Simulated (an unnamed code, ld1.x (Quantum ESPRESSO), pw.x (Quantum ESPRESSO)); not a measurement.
## pw.x on fcc Ra: one setting changed

Potential: PAW, ld1.x (Quantum ESPRESSO) 7.5, PBEsol; core [Xe] 4f14 5d10, reference 6s2 6p6 6d1 7s1 7p0; waves: 6s (bound): rcut 2.35, rcutus 2.75 bohr; 7s (bound): rcut 2.35, rcutus 2.75 bohr; 6p (bound): rcut 2.70, rcutus 2.90 bohr; 7p (bound, empty): rcut 2.70, rcutus 2.90 bohr; 6d (bound): rcut 3.55, rcutus 4.50 bohr; 6d channel at 2.45 Ry: rcut 3.55, rcutus 4.50 bohr; local part: all-electron potential smoothed inside 2.15 bohr (lloc = -1); core correction: Bessel-smoothed model core, default radius (core density twice the valence density); augmentation: GAUSS, radius 2.55 bohr.

The reference run (k-mesh 9³, cutoffs 40/320 Ry, Fermi–Dirac 0.01 Ry, mixing_beta 0.4, conv_thr 1e-9, no spin) gives -0.36 GPa at 68.232 Å³/atom, where all-electron LAPW gives -0.33 GPa. This run, with its own iteration cap, changes nspin = 2 with starting_magnetization to -0.3.

```
&control
  calculation='scf', prefix='x', pseudo_dir='./', outdir='./tmp', tstress=.true., disk_io='none'
/
&system
  ibrav=0, nat=1, ntyp=1, ecutwfc=40, ecutrho=320, nbnd=12,
  occupations='smearing', smearing='fd', degauss=0.01, nspin=2, starting_magnetization(1)=-0.3
/
&electrons
  conv_thr=1e-09, mixing_beta=0.4, electron_maxstep=50
/
ATOMIC_SPECIES
Ra 1.0 Ra.UPF
CELL_PARAMETERS angstrom
  0.00000000 3.24329188 3.24329188
  3.24329188 0.00000000 3.24329188
  3.24329188 3.24329188 0.00000000
ATOMIC_POSITIONS crystal
Ra 0.0000 0.0000 0.0000
K_POINTS automatic
9 9 9 0 0 0
```

```bash
pw.x < Ra.scf.in > Ra.scf.out
```

How does the run end?

It converges in 19 iterations; the free energy moves by +0.4 meV/atom and the pressure by +0.00 GPa. The result is that of the reference run.

```
Message from routine setup:
     using ibrav=0 with symmetry is DISCOURAGED, use correct ibrav instead
     lattice parameter (alat)  =       8.6676  a.u.
     unit-cell volume          =     460.4524 (a.u.)^3
     number of electrons       =        10.00
     number of Kohn-Sham states=           12
     kinetic-energy cutoff     =      40.0000  Ry
     charge density cutoff     =     320.0000  Ry
     scf convergence threshold =      1.0E-09
     Exchange-correlation= SLA  PW   PSX  PSC
     atomic species   magnetization
     number of k points=    35  Fermi-Dirac smearing, width (Ry)=  0.0100
     iteration #  1     ecut=    40.00 Ry     beta= 0.40
     total energy              =    -898.33185148 Ry
     estimated scf accuracy    <       0.03396471 Ry
     total magnetization       =    -0.53 Bohr mag/cell
     absolute magnetization    =     0.53 Bohr mag/cell
     iteration #  2     ecut=    40.00 Ry     beta= 0.40
     total energy              =    -898.35623671 Ry
     estimated scf accuracy    <       0.01067622 Ry
     total magnetization       =    -0.40 Bohr mag/cell
     absolute magnetization    =     0.40 Bohr mag/cell
     iteration #  3     ecut=    40.00 Ry     beta= 0.40
     total energy              =    -898.36018535 Ry
     estimated scf accuracy    <       0.00086709 Ry
     total magnetization       =    -0.20 Bohr mag/cell
     absolute magnetization    =     0.21 Bohr mag/cell
     iteration #  4     ecut=    40.00 Ry     beta= 0.40
     c_bands:  1 eigenvalues not converged
     c_bands:  1 eigenvalues not converged
     total energy              =    -898.36091589 Ry
     estimated scf accuracy    <       0.00010651 Ry
     total magnetization       =    -0.11 Bohr mag/cell
     absolute magnetization    =     0.12 Bohr mag/cell
     iteration #  5     ecut=    40.00 Ry     beta= 0.40
     total energy              =    -898.36107673 Ry
     estimated scf accuracy    <       0.00002448 Ry
     total magnetization       =    -0.07 Bohr mag/cell
     absolute magnetization    =     0.07 Bohr mag/cell
     iteration #  6     ecut=    40.00 Ry     beta= 0.40
     total energy              =    -898.36114746 Ry
     estimated scf accuracy    <       0.00000633 Ry
     total magnetization       =    -0.03 Bohr mag/cell
     absolute magnetization    =     0.04 Bohr mag/cell
     [... 7 iterations left out ...]
     iteration # 14     ecut=    40.00 Ry     beta= 0.40
     total energy              =    -898.36116468 Ry
     estimated scf accuracy    <       0.00000002 Ry
     total magnetization       =    -0.00 Bohr mag/cell
     absolute magnetization    =     0.00 Bohr mag/cell
     iteration # 15     ecut=    40.00 Ry     beta= 0.40
     total energy              =    -898.36116469 Ry
     estimated scf accuracy    <          1.7E-09 Ry
     total magnetization       =     0.00 Bohr mag/cell
     absolute magnetization    =     0.00 Bohr mag/cell
     iteration # 16     ecut=    40.00 Ry     beta= 0.40
     total energy              =    -898.36116470 Ry
     estimated scf accuracy    <          7.9E-09 Ry
     total magnetization       =     0.00 Bohr mag/cell
     absolute magnetization    =     0.00 Bohr mag/cell
     iteration # 17     ecut=    40.00 Ry     beta= 0.40
     total energy              =    -898.36116470 Ry
     estimated scf accuracy    <          1.6E-09 Ry
     total magnetization       =    -0.00 Bohr mag/cell
     absolute magnetization    =     0.00 Bohr mag/cell
     iteration # 18     ecut=    40.00 Ry     beta= 0.40
     total energy              =    -898.36116470 Ry
     estimated scf accuracy    <          1.9E-09 Ry
     total magnetization       =     0.00 Bohr mag/cell
     absolute magnetization    =     0.00 Bohr mag/cell
     iteration # 19     ecut=    40.00 Ry     beta= 0.40
     the Fermi energy is     5.9712 ev
!    total energy              =    -898.36116470 Ry
     estimated scf accuracy    <          5.0E-10 Ry
     smearing contrib. (-TS)   =      -0.00583848 Ry
     total magnetization       =     0.00 Bohr mag/cell
     absolute magnetization    =     0.00 Bohr mag/cell
     convergence has been achieved in  19 iterations
          total   stress  (Ry/bohr**3)                   (kbar)     P=       -3.56
     Message from routine punch:
     Nothing written, as per user request (disk_io='none')
```

The run took about 77 s on one core of a shared host (Neoverse-V1, 64 threads, 503 GiB, load 17).
